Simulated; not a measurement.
A run for the program: R-PBE/def2-TZVPPD on C2H6 (SMILES CC) with ghost functions, monomers drawn apart or pushed together. Files ending in .json are basis or fitting sets from the Basis Set Exchange.

Input:
```yaml
crystal:
  periodic: [false, false, false]
  atoms:
    - {symbol: C, position_ang: [-0.84939024, -0.19672300, 4.27706283]}
    - {symbol: C, position_ang: [0.63600050, 0.11647636, 4.12155135]}
    - {symbol: H, position_ang: [-1.38321467, 0.63389232, 4.74302784]}
    - {symbol: H, position_ang: [-1.00511011, -1.07992124, 4.89971024]}
    - {symbol: H, position_ang: [-1.31989534, -0.39094198, 3.31108892]}
    - {symbol: H, position_ang: [0.79444294, 1.00211229, 3.50323380]}
    - {symbol: H, position_ang: [1.17009405, -0.71225363, 3.65215601]}
    - {symbol: H, position_ang: [1.10510552, 0.30312358, 5.08951044]}
basis:
  gaussian:
    orbitals: def2-TZVPPD.json
    ghost_atoms:
      - {symbol: C, position_ang: [-0.17962705, -0.32882657, 0.15073837]}
      - {symbol: O, position_ang: [0.61043520, 0.46425147, 0.04112421]}
hamiltonian:
  xc: {name: PBE}
scf: {lower_state_search: off}
```

Program output:

```
WARN dft: RAYON_NUM_THREADS=1 ignored (pool sized by the plan → 1); use --threads N
Functional definition: PBE
these checks for a lower state are left out or cut short: stability, starts, cluster_reference, orbital_swaps, neighbouring_geometries, increment
integrals: 0.12 GiB planned
1040 factors; their error is unknown
mean field: 1.13 GiB planned
mean field evaluation 1: about -2158.6604 eV, gradient 6.8e1 eV
mean field evaluation 2: about -2138.8390 eV, gradient 1.0e2 eV
mean field evaluation 4: about -2169.6641 eV, gradient 2.0e0 eV
mean field evaluation 8: about -2169.6720 eV, gradient 1.5e-2 eV
mean field evaluation 16: about -2169.6406 eV, gradient 1.1e-2 eV
mean field -2169.64063264 eV, -79.7328226145 hartree, gradient 3.0e-6 eV, S^2 0.000000; 0 other end points of the search recorded, 0 dependent functions left out
reference -2169.64067434 eV, -79.7328241468 hartree; 9, 9 occupied and 244, 244 virtual orbitals, 1040 factors
Total energy: -2169.64067434 eV, -79.7328241468 hartree
Checks for a lower state left out: stability, starts, cluster_reference, orbital_swaps, neighbouring_geometries, increment
```

The calculation finished and met its thresholds.

Cost: very roughly 3 core-seconds.
